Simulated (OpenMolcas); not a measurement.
**AlNH3 (SMILES [NH2][AlH]): a chain of runs**

Wanted: the energy (ROHF/ANO-L-MB), then the excited states (CASSCF(3,3)/ANO-L-VTZP), then the vertical excitations (MC-PDFT[tLSDA](3,3)/ANO-L-VTZP), then the excited states (CASSCF(3,3)/ANO-L-VTZP), then the excited states (CASPT2(3,3)/ANO-L-VTZP), then the vertical excitations (MC-PDFT[trevPBE](3,3)/ANO-L-VTZP), then the vertical excitations (SC-NEVPT2(3,3)/ANO-L-VTZP) of AlNH3. 

The calculation is run with OpenMolcas 26.06.

1 further run of the same task is left out (it didn't finish).

## Step 1: The structure to begin with

AlNH3: 5 atoms, total charge 0, spin state doublet. As SMILES, `[NH2][AlH]`. Geometry: relaxed at PBE0-D4/def2-TZVP. This is one conformer, not always the lowest.

Bond lengths: N1–Al2 1.774 Å, N1–H3 1.007 Å, N1–H4 1.009 Å, Al2–H5 1.604 Å. Angles: N1–Al2–H5 115.7°, Al2–N1–H3 125.4°, Al2–N1–H4 124.3°, H3–N1–H4 110.2°.

## Step 2: The energy at ROHF/ANO-L-MB (run 1)

Contents of step1.input:

```
&GATEWAY
 XBAS
 N.ANO-L-MB
 Al.ANO-L-MB
 H.ANO-L-MB
 End of Basis
 ZMAT
 N1
 Al2 1 1.773603
 H3 1 1.007096 2 125.43784
 H4 1 1.009128 3 110.22097 2 179.98203
 H5 2 1.604074 1 115.74195 3 179.98059
 End of ZMAT

&SEWARD

&SCF
 UHF
 Spin=2
 PrOrbitals=1 2

&RASSCF
 FileOrb=$Project.UnaOrb
 Spin=2
 Nactel=1 0 0
 Inactive=11
 Ras2=1
 OutOrbitals=Canonical
 OrbListing=Nothing
```

Launch:

```bash
$ export MOLCAS_MEM=1860
$ pymolcas step1.input > step1.log
```

The log of the run:

```text
--- Start Module: gateway ---
[...]
--- Stop Module: gateway /rc=_RC_ALL_IS_WELL_ ---
[...]
      Basis functions           17
[...]
--- Start Module: scf ---
[...]
       Convergence after  11 Iterations
[...]
::    Total SCF energy                               -297.9875534645
[...]
      Total spin, S                                     0.5016500684
[...]
--- Stop Module: scf /rc=_RC_ALL_IS_WELL_ ---
--- Start Module: rasscf ---
[...]
      Number of active orbitals                  1
[...]
      Spin quantum number                      0.5
[...]
      Active orbitals                            1
[...]
      Number of CSFs                             1
[...]
      Number of root(s) required                 1
[...]
      Convergence after  8 iterations
[...]
      printout of CI-coefficients larger than  0.05 for root  1
      energy=    -297.987160
      conf/sym  1     Coeff  Weight
             1  u   1.00000 1.00000
      Natural orbitals and occupation numbers for root  1
      sym 1:   1.000000
      ************************************************************************************************************************
      *                                                    Final results                                                     *
[...]
::    RASSCF root number  1 Total energy:   -297.98715998
[...]
      Total electronic charge=   23.000000
      Total            charge=   -0.000000
[...]
      Dipole Moment (debye):
      Origin of the operator (angstrom)=   -0.0334    0.0000    1.1176
                   X=  1.0847E+00               Y=  3.7675E-05               Z= -5.7616E-01           Total=  1.2282E+00
      Quadrupole Moment (debye*angstrom):
[...]
--- Stop Module: rasscf /rc=_RC_ALL_IS_WELL_ ---
[...]
```

Run time: 4.2 s. Hardware: 1 thread of Intel Xeon Platinum 8259CL at 2.50GHz (Skylake/Cascade Lake), shared host; peak memory 0.37 GiB.

## Step 3: The vertical excitations at CASSCF(3,3)/ANO-L-VTZP (RICD fitting, 3 states averaged) (run 2)

Contents of step2.inp:

```
>>> EXPORT MOLCAS_PRINT=2

&GATEWAY
  XBAS
  N.ANO-L-MB
  Al.ANO-L-MB
  H.ANO-L-MB
  End of Basis
  ZMAT
  N1
  Al2 1 1.773603
  H3 1 1.007096 2 125.43784
  H4 1 1.009128 3 110.22097 2 179.98203
  H5 2 1.604074 1 115.74195 3 179.98059
  End of ZMAT

&SEWARD

&RASSCF
  FileOrb=$CurrDir/step1.RasOrb
  Alter=2
  1 8 11
  1 13 17
  Spin=2
  Nactel=3 0 0
  Inactive=10
  Ras2=3
  CIRoot=3 3 1
  OrbListing=Nothing
>>> COPY $Project.RunFile RUNFIL1
>>> COPY $Project.RasOrb INPORB

&GATEWAY
  XBAS
  N.ANO-L-VTZP
  Al.ANO-L-VTZP
  H.ANO-L-VTZP
  End of Basis
  ZMAT
  N1
  Al2 1 1.773603
  H3 1 1.007096 2 125.43784
  H4 1 1.009128 3 110.22097 2 179.98203
  H5 2 1.604074 1 115.74195 3 179.98059
  End of ZMAT
  RICD

&SEWARD
>>> COPY $Project.RunFile RUNFIL2

&EXPBAS

&RASSCF
  FileOrb=$Project.ExpOrb
  Spin=2
  Nactel=3 0 0
  Inactive=10
  Ras2=3
  CIRoot=3 3 1
  OrbListing=Nothing
  OrbAppear=Compact
```

Launch:

```bash
$ export MOLCAS_MEM=1860
$ pymolcas step2.inp > step2.log
```

The log of the run:

```text
--- Start Module: gateway ---
[...]
--- Stop Module: gateway /rc=_RC_ALL_IS_WELL_ ---
[...]
      Basis functions           17
[...]
      Number of active orbitals                  3
[...]
      Spin quantum number                      0.5
[...]
      Active orbitals                            3
[...]
      Number of CSFs                             8
[...]
      Number of root(s) required                 3
[...]
      Convergence after 50 iterations
[...]
      printout of CI-coefficients larger than  0.05 for root  1
      energy=    -297.981063
      conf/sym  111     Coeff  Weight
             1  2u0   0.99756 0.99513
             2  u20   0.05375 0.00289
[...]
      Natural orbitals and occupation numbers for root  1
      sym 1:   1.997401   0.998646   0.003953
      Natural orbitals and occupation numbers for root  2
      sym 1:   1.965563   0.034437   1.000000
      Natural orbitals and occupation numbers for root  3
      sym 1:   0.998144   1.956727   0.045129
      ************************************************************************************************************************
      *                                                    Final results                                                     *
[...]
::    RASSCF root number  1 Total energy:   -297.98106260
::    RASSCF root number  2 Total energy:   -297.87697603
::    RASSCF root number  3 Total energy:   -297.76016031
[...]
      Basis functions          106
[...]
--- Start Module: expbas ---
[...]
--- Stop Module: expbas /rc=_RC_ALL_IS_WELL_ ---
--- Start Module: rasscf ---
[...]
      Convergence after 17 iterations
[...]
      Natural orbitals and occupation numbers for root  1
      sym 1:   1.993375   0.995637   0.010988
      Natural orbitals and occupation numbers for root  2
      sym 1:   1.948650   0.051350   1.000000
      Natural orbitals and occupation numbers for root  3
      sym 1:   0.993250   1.864950   0.141799
      ************************************************************************************************************************
      *                                                    Final results                                                     *
[...]
::    RASSCF root number  1 Total energy:   -298.13641622
::    RASSCF root number  2 Total energy:   -298.04109570
::    RASSCF root number  3 Total energy:   -297.93267137
[...]
      Total electronic charge=   23.000000
      Total            charge=   -0.000000
[...]
      Dipole Moment (debye):
      Origin of the operator (angstrom)=   -0.0334    0.0000    1.1176
                   X= -4.5734E+00               Y=  1.7921E-03               Z= -1.0457E+00           Total=  4.6915E+00
      Quadrupole Moment (debye*angstrom):
[...]
--- Stop Module: rasscf /rc=_RC_ALL_IS_WELL_ ---
[...]
```

Run time: 22 s. Hardware: 1 thread of Intel Xeon Platinum 8259CL at 2.50GHz (Skylake/Cascade Lake), shared host; peak memory 0.37 GiB.

The roots found:

| excited state | energy (eV) |
| --- | --- |
| 1 | 2.594 |
| 2 | 5.544 |

## Step 4: The vertical excitations at MC-PDFT[tLSDA](3,3)/ANO-L-VTZP (RICD fitting, 3 states averaged) (run 3)

Contents of step3.inp:

```
&GATEWAY
XBAS
N.ANO-L-VTZP
Al.ANO-L-VTZP
H.ANO-L-VTZP
End of Basis
ZMAT
N1
Al2 1 1.773603
H3 1 1.007096 2 125.43784
H4 1 1.009128 3 110.22097 2 179.98203
H5 2 1.604074 1 115.74195 3 179.98059
End of ZMAT
RICD
&SEWARD
GridInput
Grid=UltraFine
End of Grid
&RASSCF
FileOrb
$CurrDir/step2.RasOrb
Spin
2
Nactel
3 0 0
Inactive
10
Ras2
3
CIRoot
3 3 1
OrbListing
Nothing
OrbAppear
Compact
CMSI
&MCPDFT
KSDFT
T:LSDA
MSPDFT
```

Launch:

```bash
$ export MOLCAS_MEM=1860
$ pymolcas step3.inp > step3.log
```

The log of the run:

```text
--- Start Module: gateway ---
[...]
--- Stop Module: gateway /rc=_RC_ALL_IS_WELL_ ---
[...]
      Basis functions          106
[...]
--- Start Module: rasscf ---
[...]
      Number of active orbitals                  3
[...]
      Spin quantum number                      0.5
[...]
      Active orbitals                            3
[...]
      Number of CSFs                             8
[...]
      Number of root(s) required                 3
[...]
      Convergence after  4 iterations
[...]
      printout of CI-coefficients larger than  0.05 for root  1
      energy=    -298.076573
      conf/sym  111     Coeff  Weight
             1  2u0   0.65806 0.43304
             2  u20   0.25799 0.06656
             3  20u   0.69300 0.48025
             5  02u  -0.08008 0.00641
             6  uud   0.11277 0.01272
[...]
      Natural orbitals and occupation numbers for root  1
      sym 1:   1.943835   0.996400   0.059765
      Natural orbitals and occupation numbers for root  2
      sym 1:   1.943838   0.996400   0.059761
      Natural orbitals and occupation numbers for root  3
      sym 1:   0.999819   1.848870   0.151311
      ************************************************************************************************************************
      *                                                    Final results                                                     *
[...]
::    RASSCF root number  1 Total energy:   -298.07657345
::    RASSCF root number  2 Total energy:   -298.07657136
::    RASSCF root number  3 Total energy:   -297.95703848
[...]
      Total electronic charge=   23.000000
      Total            charge=   -0.000000
[...]
      Dipole Moment (debye):
      Origin of the operator (angstrom)=   -0.0334    0.0000    1.1176
                   X= -5.6335E+00               Y=  2.1767E-03               Z= -1.0281E+00           Total=  5.7265E+00
      Quadrupole Moment (debye*angstrom):
[...]
--- Stop Module: rasscf /rc=_RC_ALL_IS_WELL_ ---
[...]
--- Start Module: mcpdft ---
[...]
 ###    WARNING: Deprecation warning: KSDF should be replaced                ###
 ###    with FUNC keyword                                                    ###
 ###############################################################################
[...]
::    MSPDFT root number  1 Total energy:   -297.89367907
::    MSPDFT root number  2 Total energy:   -297.79906668
::    MSPDFT root number  3 Total energy:   -297.68527550
[...]
--- Stop Module: mcpdft /rc=_RC_ALL_IS_WELL_ ---
[...]
```

Wall time 18 s (1 thread of Intel Xeon Platinum 8259CL at 2.50GHz (Skylake/Cascade Lake), shared host); peak memory 0.085 GiB.

The roots found:

| excited state | energy (eV) |
| --- | --- |
| 1 | 2.575 |
| 2 | 5.671 |

## Step 5: The vertical excitations at CASSCF(3,3)/ANO-L-VTZP (RICD fitting, 3 states averaged) (run 4)

Contents of step4.input:

```
* AlH3N CASSCF

&GATEWAY
 XBAS
 N.ANO-L-VTZP
 Al.ANO-L-VTZP
 H.ANO-L-VTZP
 End of Basis
 ZMAT
 N1
 Al2 1 1.773603
 H3 1 1.007096 2 125.43784
 H4 1 1.009128 3 110.22097 2 179.98203
 H5 2 1.604074 1 115.74195 3 179.98059
 End of ZMAT
 RICD

&SEWARD

&RASSCF
 FILEORB=$CurrDir/step2.RasOrb
 SPIN=2
 NACTEL=3 0 0
 INACTIVE=10
 RAS2=3
 CIROOT=3 3 1
 ORBLISTING=Nothing
 ORBAPPEAR=Compact

&RASSI
 NROFJOBIPHS=1 all
```

Launch:

```bash
$ export MOLCAS_MEM=1860
$ pymolcas step4.input > step4.log
```

The log of the run:

```text
--- Start Module: gateway ---
[...]
--- Stop Module: gateway /rc=_RC_ALL_IS_WELL_ ---
[...]
      Basis functions          106
[...]
--- Start Module: rasscf ---
[...]
      Number of active orbitals                  3
[...]
      Spin quantum number                      0.5
[...]
      Active orbitals                            3
[...]
      Number of CSFs                             8
[...]
      Number of root(s) required                 3
[...]
      Convergence after  4 iterations
[...]
      printout of CI-coefficients larger than  0.05 for root  1
      energy=    -298.136416
      conf/sym  111     Coeff  Weight
             1  2u0   0.99668 0.99337
             7  u02   0.06484 0.00420
[...]
      Natural orbitals and occupation numbers for root  1
      sym 1:   1.993375   0.995637   0.010988
      Natural orbitals and occupation numbers for root  2
      sym 1:   1.948650   0.051350   1.000000
      Natural orbitals and occupation numbers for root  3
      sym 1:   0.993250   1.864950   0.141800
      ************************************************************************************************************************
      *                                                    Final results                                                     *
[...]
::    RASSCF root number  1 Total energy:   -298.13641603
::    RASSCF root number  2 Total energy:   -298.04109576
::    RASSCF root number  3 Total energy:   -297.93267150
[...]
      Total electronic charge=   23.000000
      Total            charge=   -0.000000
[...]
      Dipole Moment (debye):
      Origin of the operator (angstrom)=   -0.0334    0.0000    1.1176
                   X= -4.5734E+00               Y=  1.7941E-03               Z= -1.0458E+00           Total=  4.6914E+00
      Quadrupole Moment (debye*angstrom):
[...]
--- Stop Module: rasscf /rc=_RC_ALL_IS_WELL_ ---
[...]
--- Start Module: rassi ---
[...]
::    RASSI State    1     Total energy:    -298.13641602608681
::    RASSI State    2     Total energy:    -298.04109576496421
::    RASSI State    3     Total energy:    -297.93267150168856
[...]
  SPIN-FREE ENERGIES:
  (Shifted by EMIN (a.u.) =       -298.1364160261)
 SF State       Relative EMIN(au)   Rel lowest level(eV)    D:o, cm**(-1)
     1             0.0000000000        0.0000000000              0.0000
     2             0.0953202611        2.5937964425          20920.3792
     3             0.2037445244        5.5441709489          44716.7544
[...]
--- Stop Module: rassi /rc=_RC_ALL_IS_WELL_ ---
[...]
```

Run time: 11 s. Hardware: 1 thread of Intel Xeon Platinum 8259CL at 2.50GHz (Skylake/Cascade Lake), shared host; peak memory 0.085 GiB.

The roots found:

| excited state | energy (eV) | strength |
| --- | --- | --- |
| 1 | 2.594 | 0.0792 |
| 2 | 5.544 | 0.1612 |

(Part 1 of 2 ends here.)
